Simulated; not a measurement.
Program: an electronic-structure code.

input.yaml

```yaml
crystal:
  periodic: [false, false, false]
  atoms:
    - { symbol: Al, position_ang: [0.024809, 0.133562, 0.236974] }
    - { symbol: Cl, position_ang: [-0.055429, 0.741025, 2.264872] }
    - { symbol: H, position_ang: [1.377104, 0.080979, -0.578448] }
    - { symbol: F, position_ang: [-1.436536, -0.065061, -0.570997] }
    - { symbol: H, position_ang: [-0.000398, -2.200834, 0.513271] }
    - { symbol: H, position_ang: [0.121849, -1.955271, 1.234326] }
basis:
  gaussian: { orbitals: def2-SVP }
hamiltonian:
  xc: revpbe
  dispersion: d4
neb:
  order_check: false
  images: 9
  f_tol: 0.05
  max_iterations: 8
  initial_path: linear
  final_atoms:
    - { symbol: Al, position_ang: [0.37062002, -0.81506038, -0.10336884] }
    - { symbol: Cl, position_ang: [0.02889505, -0.03323664, 2.38637205] }
    - { symbol: H, position_ang: [1.34452445, 0.28691738, -0.70830182] }
    - { symbol: F, position_ang: [-1.31341364, -0.35449254, -0.06662987] }
    - { symbol: H, position_ang: [0.63307685, -2.37808388, 0.02632031] }
    - { symbol: H, position_ang: [-1.03230373, 0.02835606, 1.56560617] }
  optimiser: cg
```

Command:

```bash
$ dft run input.yaml --threads 1 --pin off --max-ram 2048MiB --backend cpu --events-out ev --progress --plain --runs-dir out
```

Task: What does the program answer?

Result: The input was rejected before any iteration.

```
Error: YAML parse error: error: line 28 column 14: unknown variant `cg`, expected one of quadratic_models, fire, lbfgs
  --> <input>:28:14
   |
26 |     - { symbol: H, position_ang: [0.63307685, -2.37808388, 0.02632031] }
27 |     - { symbol: H, position_ang: [-1.03230373, 0.02835606, 1.56560617] }
28 |   optimiser: cg
   |              ^ unknown variant `cg`, expected one of quadratic_models, fire, lbfgs
```

Timing: the revPBE-D4/def2-SVP path search behind this (6 atoms in its input) lasted 0.03 s of wall time on one thread of Arm Neoverse V1. The host was shared, and the program was a development build.
